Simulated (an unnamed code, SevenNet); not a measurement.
# Volume per atom of chalcopyrite CuInS2 at several levels of theory

No measured value is used here.

| level (code) | value (Å³/atom) |
|---|---|
| SevenNet-l3i5 | 21.73 |
| LDA (unnamed code) | 20.11 |
| BLYP (unnamed code) | … |
| PBE (unnamed code) | 21.84 |
| revPBE (unnamed code) | 22.43 |
| PBE-D3(BJ) (unnamed code) | 21.01 |
| rVV10 (unnamed code) | … |
| r²SCAN (unnamed code) | 21.21 |
| r²SCAN+rVV10 (unnamed code) | … |

### Question
Fill in the missing entries.

### Answer

- BLYP (unnamed code), value (Å³/atom): 23.29
- rVV10 (unnamed code), value (Å³/atom): 22.09
- r²SCAN+rVV10 (unnamed code), value (Å³/atom): 20.94

Cutoffs differ between the levels. The unnamed code's density-functional and Hartree–Fock values are scalar-relativistic unless marked +SOC, with PAW data made under PBE.

Machine-learned potentials (SevenNet-l3i5) are trained on DFT data: a solid inside that data is no test of them.
